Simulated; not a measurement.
System: 1T (CdI2-type) HfSe2. Method: PBEsol+SOC (plane waves, PAW).

Settings: plane-wave cutoff 520 eV, 12×12×6 k mesh (along the axes of the cell as run), Fermi–Dirac smearing 0.01 eV, PAW data made under PBE.

Cell (measured lattice):

```yaml
crystal:
  lattice:
    - [3.74800, 0.00000, 0.00000]
    - [-1.87400, 3.24586, 0.00000]
    - [0.00000, 0.00000, 6.15900]
  atoms:
    - { symbol: Hf, position: [0.00000, 0.00000, 0.00000] }
    - { symbol: Se, position: [0.33333, 0.66667, 0.25283] }
    - { symbol: Se, position: [0.66667, 0.33333, 0.74717] }
```

Task: What does this level give for the band gap and smallest direct gap on the k points sampled?

Result: 
band gap: 0.21 eV (indirect)
smallest direct gap on the k points sampled: 1.13 eV

Note: cell and atoms aren't relaxed at this level (pressure -1.1 GPa).

Static lattice: no zero-point or thermal effects.
